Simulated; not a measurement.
Input file:

```yaml
crystal:
  periodic: [false, false, false]
  atoms:
    - {symbol: B, position_ang: [0.000000, 0.000000, 2.250662]}
    - {symbol: Be, position_ang: [0.000000, 0.000000, -2.879338]}
    - {symbol: H, position_ang: [0.000000, 1.003181, 2.912518]}
    - {symbol: H, position_ang: [0.000000, -1.003180, 2.912518]}
    - {symbol: H, position_ang: [0.000000, 0.000000, -4.220567]}
basis:
  gaussian: {orbitals: STO-3G, fitting: {mean_field: def2-universal-jkfit}}
magnetization: {spin_polarized: false}
correlation: {method: bccd, electrons: outside_noble_gas}
output: {forces: true}
```

```sh
$ dft run in.yaml --threads 1 --pin off --events-out ev --progress --plain --max-ram 2393MiB
```

The program prints:

```
180 factors; integrals over basis functions are off by at most 6.4e-3 eV
mean field evaluation 1: about -1086.4093 eV, gradient 1.6e1 eV
mean field evaluation 2: about -1084.5355 eV, gradient 2.3e1 eV
mean field evaluation 4: about -1091.8692 eV, gradient 6.8e0 eV
mean field evaluation 8: about -1092.2475 eV, gradient 1.5e0 eV
mean field evaluation 16: about -1091.8669 eV, gradient 6.9e0 eV
mean field evaluation 32: about -1091.8689 eV, gradient 1.8e-3 eV
mean field -1092.26271757 eV, -40.1399145083 hartree, gradient 1.9e-6 eV, S^2 0.000000; 2 other end points of the search recorded, 0 dependent functions left out; unrestricted orbitals would lower it
determinant -1092.26271757 eV, -40.1399145083 hartree, with singles and doubles -1098.06971661 eV, -40.3533177871 hartree
determinant -1091.86891826 eV, -40.1254426506 hartree, with singles and doubles -1097.87770515 eV, -40.3462614961 hartree
determinant -1092.26271757 eV, -40.1399145083 hartree, with singles and doubles -1099.14296724 eV, -40.3927590202 hartree
determinant -1091.86891826 eV, -40.1254426506 hartree, with singles and doubles -1099.13190656 eV, -40.3923525476 hartree
mean field evaluation 64: about -1092.2563 eV, gradient 6.8e-1 eV
mean field evaluation 96: about -1089.3935 eV, gradient 7.3e-1 eV
unrestricted determinant -1097.74075478 eV, -40.3412286629 hartree, S^2 1.0024
2 core orbitals not correlated: weight in the atoms' cores, before any rotation towards them, 1.000 or more for the frozen orbitals, at most 0.000 for the correlated occupied ones
reference -1092.26271757 eV, -40.1399145083 hartree; 4, 4 occupied and 7, 7 virtual orbitals, 180 factors
second order -5.78350603 eV of doubles, -0.00000000 eV of singles
cycle   1  -6.90807813 eV  change   -2.8e-2 eV  update   4.8e-2
cycle   2  -6.90175646 eV  change    6.3e-3 eV  update   1.8e-2
cycle   3  -6.89083801 eV  change    1.1e-2 eV  update   2.1e-3
cycle   4  -6.88725590 eV  change    3.6e-3 eV  update   7.0e-4
cycle   5  -6.88675653 eV  change    5.0e-4 eV  update   2.2e-4
cycle   6  -6.88596575 eV  change    7.9e-4 eV  update   1.2e-4
cycle   7  -6.88597377 eV  change   -8.0e-6 eV  update   4.2e-5
cycle   8  -6.88607315 eV  change   -9.9e-5 eV  update   2.3e-5
cycle   9  -6.88610089 eV  change   -2.8e-5 eV  update   7.1e-6
cycle  10  -6.88609072 eV  change    1.0e-5 eV  update   2.1e-6
cycle  11  -6.88609731 eV  change   -6.6e-6 eV  update   1.0e-6
cycle  12  -6.88609373 eV  change    3.6e-6 eV  update   6.0e-7
cycle  13  -6.88608966 eV  change    4.1e-6 eV  update   3.5e-7
cycle  14  -6.88609109 eV  change   -1.4e-6 eV  update   3.3e-7
WARN: the results are in doubt because among natural orbitals full CI differs from the method by -0.108 eV
the calculation of the forces begins
Total energy: -1099.14880866 eV, -40.3929736884 hartree
Atom 0 at     0.000000     0.000000     2.250662 Å, force    -0.000000    -0.000000     1.444421 eV/Å
Atom 1 at     0.000000     0.000000    -2.879338 Å, force    -0.000000    -0.000000    -0.256461 eV/Å
Atom 2 at     0.000000     1.003181     2.912518 Å, force     0.000000    -0.076718    -0.732980 eV/Å
Atom 3 at     0.000000    -1.003180     2.912518 Å, force     0.000000     0.076718    -0.732980 eV/Å
Atom 4 at     0.000000     0.000000    -4.220567 Å, force     0.000000     0.000000     0.278000 eV/Å
Dipole moment:     0.000000    -0.000000     0.040696 e Å
In doubt: among natural orbitals full CI differs from the method by -0.108 eV
```

Forces (eV/Å):
```
B    0.000  0.000  1.444
Be   0.000  0.000 -0.256
H    0.000 -0.077 -0.733
H    0.000  0.077 -0.733
H    0.000  0.000  0.278
```

Ran on 1 thread of Arm Neoverse V1, shared host: 0.39 s wall, 0.17 GiB peak host memory.
